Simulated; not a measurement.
**Strength of the C–H bond: C3H6O2 → C3H5O2 + H**

Species: C3H6O2 `COC(C)=O`, singlet; C3H5O2 `[CH2]OC(C)=O`, doublet; H atom, doublet. 

Shapes, held fixed at every level: PBE0-D4/def2-TZVP. Flexible molecules stand in one conformer, not always the lowest. Programs: an electronic-structure code. The zero-point and thermal change to 298 K, harmonic and unscaled (PBE0-D4/def2-TZVP), is -32.7 kJ/mol.

```json
{"level": "r2SCAN-D4/def2-TZVPP", "kind": "meta-GGA", "ΔH(298 K) (kJ/mol)": "+391.1", "less CCSD(T)/CBS estimate": "-27.9", "core time (sum over the molecules)": "40 s"}
{"level": "BHLYP-D4/def2-TZVPP", "kind": "global hybrid", "ΔH(298 K) (kJ/mol)": "+403.6", "less CCSD(T)/CBS estimate": "-15.4", "core time (sum over the molecules)": "27 s"}
{"level": "PBE0-D4/def2-TZVPP", "kind": "global hybrid", "ΔH(298 K) (kJ/mol)": "+397.0", "less CCSD(T)/CBS estimate": "-22.0", "core time (sum over the molecules)": "25 s"}
{"level": "wB97M-V/def2-TZVPP", "kind": "range-separated hybrid", "ΔH(298 K) (kJ/mol)": "+412.9", "less CCSD(T)/CBS estimate": "-6.1", "core time (sum over the molecules)": "82 s"}
{"level": "B2PLYP/def2-TZVPP", "kind": "double hybrid", "ΔH(298 K) (kJ/mol)": "+406.4", "less CCSD(T)/CBS estimate": "-12.6", "core time (sum over the molecules)": "46 s"}
{"level": "MP2/def2-SVP", "kind": "perturbation theory", "ΔH(298 K) (kJ/mol)": "+398.9", "less CCSD(T)/CBS estimate": "-20.1", "core time (sum over the molecules)": "–"}
{"level": "CCSD(T)/CBS estimate", "kind": "coupled cluster or CI", "ΔH(298 K) (kJ/mol)": "+419.0", "less CCSD(T)/CBS estimate": "0.0", "core time (sum over the molecules)": "51 min"}
```

The highest level, CCSD(T)/CBS estimate, gives ΔH(298 K) = +419.0 kJ/mol; the levels span +391.1 to +419.0. The column of differences is taken from that level and isn't an error. No measured value is set beside it here. Open shells run unrestricted unless RO is named. The CBS estimate extrapolates MP2 from def2-TZVPP and def2-QZVPP and adds CCSD(T) − MP2 in the triple-zeta set, cores frozen. Core time is wall time times threads, on shared x86 and Arm servers, and rough.

Cost: 20 of the runs behind this (inputs of 10 to 11 atoms) took 2.4 s to 2.2 min of wall time each (median 4.6 s), on 4 threads of various AMD EPYC, Arm Neoverse and Intel Xeon processors. For example: PBE0-D4/def2-TZVPP single point (3 runs), 2.4 to 3.1 s each; r2SCAN-D4/def2-TZVPP single point (3 runs), 3.1 to 4.4 s each; CCSD(T)/def2-SVP single point (3 runs), 5.5 to 13 s each; PBE0-D4/def2-TZVP vibrational analysis (2 runs), 1.8 to 2.2 min each. The times give a sense of scale, and aren't a controlled comparison. The hosts were shared with other jobs. The program was a development build.
